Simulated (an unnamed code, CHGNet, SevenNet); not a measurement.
# C (R-3m, No. 166, 4 atoms in the cell; start mp-569304; another form than the element's usual one): lattice parameter a by level of theory

No measured value is used here.

```
level (code)         value (Å)
-------------------  ---------
CHGNet-r²SCAN            2.456
SevenNet-0               2.468
SevenNet-l3i5            2.468
LDA (unnamed code)             2.445
PBE (unnamed code)             2.467
PBEsol (unnamed code)          2.459
PBE-D3(BJ) (unnamed code)      2.465
PBE-D4 (unnamed code)          2.460
```

CHGNet-r²SCAN, SevenNet-0, SevenNet-l3i5, LDA, PBE, PBEsol, PBE-D3(BJ), PBE-D4: the relaxation could not lower the start's symmetry, so the cell can be a saddle point above a distorted one. The solid is a stack of graphene layers, and a is the in-plane hexagonal parameter. The levels end at very different stackings: c is 20.6 Å with PBE-D4, but 29.7 Å with LDA, 30.7 Å with PBE and 32.1 to 35.3 Å with the learned potentials. There some layers stay far apart, where forces between them are too weak for the relaxation to close the gap reliably. So the table compares bonding within the layers, not equal crystals. The unnamed code's density-functional and Hartree–Fock values are scalar-relativistic unless marked +SOC, with PAW data made under PBE.

Machine-learned potentials (CHGNet-r²SCAN, SevenNet-0, SevenNet-l3i5) are trained on DFT data: a solid inside that data is no test of them.

A start named mp-… is a Materials Project structure, which need not be a measured phase.

The unnamed code is a program for electronic structure.
